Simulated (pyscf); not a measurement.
`[BH2][O][SnH3]` + `[FH]` -> `[OH][SnH3]` + `[BH2][F]`, a four-centre exchange (singlet surface; B–O, F–H broken, H–O, B–F formed). Optimised with ωB97X-D3(BJ)/def2-SVP in PySCF. Energies in kcal/mol from the separated reactants.

Small-basis levels: PySCF with density fitting, no dispersion term, spherical d functions. AM1 to PM7: differences of heats of formation from MOPAC, which are fitted to 298 K values and so differ in kind from electronic energies by zero-point and thermal terms. GFN2-xTB: tblite. Cost: rough CPU time at the saddle relative to B3LYP/6-31G*+LANL2DZ, from one job on a shared machine.

| level | barrier | reaction energy | cost |
|---|---|---|---|
| MP2/6-31G*+LANL2DZ | 3.7 | -1.1 | 0.1 |
| SVWN5/6-31G*+LANL2DZ | -17.3 | -4.6 | 1 |
| PBE/6-31G*+LANL2DZ | -5.3 | -6.2 | 2 |
| B3LYP/6-31G*+LANL2DZ | 1.0 | -6.3 | 1 |
| B3LYP/6-311+G**+LANL2DZ | 13.2 | +3.3 | 2 |
| PBE/def2-SVP | -3.8 | -2.0 | 3 |
| B3LYP/def2-SVP | 2.6 | -2.1 | 2 |
| GFN2-xTB | 8.5 | -8.1 | – |
| AM1 | 47.0 | +8.9 | – |
| PM3 | 27.0 | +11.0 | – |
| PM6 | 7.7 | -2.5 | – |
| PM7 | 18.3 | +4.7 | – |
| ωB97M-D3(BJ)/def2-TZVP | 8.9 | +1.0 | – |

Against the last row the barrier runs from -26.2 (SVWN5/6-31G*+LANL2DZ) to +38.1 kcal/mol (AM1). At SVWN5/6-31G*+LANL2DZ, PBE/6-31G*+LANL2DZ, PBE/def2-SVP this geometry lies under the separated reactants. That alone doesn't rule out a barrier from a bound adduct, and each entry is a single point on another level's saddle. ωB97M-D3(BJ)/def2-TZVP has limits of its own. On the reactant side the descent ends in a bound adduct, 10.1 kcal/mol under the separated species and 19.0 kcal/mol under the saddle at ωB97X-D3(BJ)/def2-TZVP. On the product side the descent ends in an adduct with a B–O contact, 19.2 kcal/mol under the separated products and 26.5 kcal/mol under the saddle at ωB97X-D3(BJ)/def2-TZVP. What is counted as broken (B–O) persists as a longer contact in the product adduct; parting that adduct is a step of its own. The same reactants have a lower exit, to F–SnH₃ + H₂B–OH (barrier +1.8 kcal/mol at ωB97M-D3(BJ)/def2-TZVP, against +8.9 kcal/mol here). One saddle was located; it need not be the lowest between these sides. In the def2 sets elements past Kr carry core potentials, without spin-orbit coupling.
